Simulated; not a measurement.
Program: an electronic-structure code.

input.yaml

```yaml
crystal:
  periodic: [false, false, false]
  atoms:
    - { symbol: "N", position_ang: [-0.445333, 0.870139, -0.234366] }
    - { symbol: C, position_ang: [0.530998, 0.041338, 0.336858] }
    - { symbol: C, position_ang: [0.693222, -1.276217, 0.091108] }
    - { symbol: F, position_ang: [0.072993, -1.972412, -0.860602] }
    - { symbol: H, position_ang: [-1.103228, 0.372482, -0.841345] }
    - { symbol: H, position_ang: [-0.953757, 1.452829, 0.439257] }
    - { symbol: H, position_ang: [1.205105, 0.511841, 1.06909] }
magnetization:
  spin_polarized: true
  initial_magnetization: 1
basis:
  gaussian: { orbitals: def2-SVP }
hamiltonian:
  xc: pbe
  dispersion: d4
neb:
  order_check: false
  images: 7
  f_tol: 0.05
  max_iterations: 8
  spring: -5.0
  final_atoms:
    - { symbol: "N", position_ang: [-0.65141326, 0.7594959, 0.10838251] }
    - { symbol: C, position_ang: [0.53409886, 0.04309543, 0.3309448] }
    - { symbol: C, position_ang: [0.76690023, -1.23572869, -0.03268215] }
    - { symbol: F, position_ang: [-0.13875223, -2.08925139, -0.50689243] }
    - { symbol: H, position_ang: [-0.51197746, 1.6920821, -0.29483988] }
    - { symbol: H, position_ang: [-1.34887858, 0.24020332, -0.43272815] }
    - { symbol: H, position_ang: [1.35002244, 0.59010332, 0.82781529] }
  initial_path:
    images:
      - { positions_ang: [[-0.445333, 0.870139, -0.234366], [0.530998, 0.041338, 0.336858], [0.693222, -1.276217, 0.091108], [0.072993, -1.972412, -0.860602], [-1.103228, 0.372482, -0.841345], [-0.953757, 1.452829, 0.439257], [1.205105, 0.511841, 1.06909]] }
      - { positions_ang: [[-0.48439414, 0.82440447, -0.23959655], [0.50014963, 0.01498541, 0.34150016], [0.71590643, -1.27696155, 0.07153576], [0.17192755, -1.96669848, -0.92055011], [-1.20614317, 0.42076217, -0.59071152], [-0.80932146, 1.50437426, 0.22562481], [1.11187516, 0.47913374, 1.11219745]] }
      - { positions_ang: [[-0.52345528, 0.77866994, -0.2448271], [0.46930126, -0.01136719, 0.34614231], [0.73859087, -1.27770611, 0.05196352], [0.27086209, -1.96098497, -0.98049821], [-1.30905834, 0.46904234, -0.34007805], [-0.66488593, 1.55591951, 0.01199262], [1.01864533, 0.44642647, 1.15530491]] }
      - { positions_ang: [[-0.56251642, 0.73293542, -0.25005764], [0.43845289, -0.03771978, 0.35078447], [0.7612753, -1.27845066, 0.03239128], [0.36979664, -1.95527145, -1.04044632], [-1.41197351, 0.5173225, -0.08944457], [-0.52045039, 1.60746477, -0.20163957], [0.92541549, 0.41371921, 1.19841236]] }
      - { positions_ang: [[-0.60157756, 0.68720089, -0.25528819], [0.40760453, -0.06407238, 0.35542662], [0.78395974, -1.27919522, 0.01281904], [0.46873119, -1.94955793, -1.10039443], [-1.51488869, 0.56560267, 0.16118891], [-0.37601486, 1.65901003, -0.41527176], [0.83218566, 0.38101194, 1.24151982]] }
      - { positions_ang: [[-0.61403649, 0.70527464, -0.16437052], [0.43922811, -0.03728043, 0.34930617], [0.77969486, -1.26832859, 0.00144374], [0.31686033, -1.9844813, -0.95201893], [-1.26416088, 0.84722253, 0.04718171], [-0.61923079, 1.30430835, -0.41963586], [0.96164485, 0.43328479, 1.13809369]] }
      - { positions_ang: [[-0.62649541, 0.7233484, -0.07345284], [0.47085169, -0.01048847, 0.34318571], [0.77542998, -1.25746195, -0.00993156], [0.16498948, -2.01940466, -0.80364343], [-1.01343307, 1.12884238, -0.06682549], [-0.86244672, 0.94960667, -0.42399996], [1.09110405, 0.48555763, 1.03466755]] }
      - { positions_ang: [[-0.63895434, 0.74142215, 0.01746484], [0.50247528, 0.01630348, 0.33706526], [0.77116511, -1.24659532, -0.02130685], [0.01311862, -2.05432803, -0.65526793], [-0.76270526, 1.41046224, -0.18083268], [-1.10566265, 0.594905, -0.42836405], [1.22056324, 0.53783048, 0.93124142]] }
      - { positions_ang: [[-0.65141326, 0.7594959, 0.10838251], [0.53409886, 0.04309543, 0.3309448], [0.76690023, -1.23572869, -0.03268215], [-0.13875223, -2.08925139, -0.50689243], [-0.51197746, 1.6920821, -0.29483988], [-1.34887858, 0.24020332, -0.43272815], [1.35002244, 0.59010332, 0.82781529]] }
```

Launched with:

```bash
$ dft run input.yaml --threads 1 --pin off --max-ram 2048MiB --backend cpu --events-out ev --progress --plain --runs-dir out
```

Q: What happens when this is run?

A: The input was rejected before any iteration.

```
Error: invalid value for `neb.spring`: must be finite and > 0; got -5 eV/Å²
```

Timing: the PBE-D4/def2-SVP path search behind this (7 atoms in its input) lasted 0.02 s of wall time on one thread of Arm Neoverse V2. The host was shared with other jobs. The program was a development build.
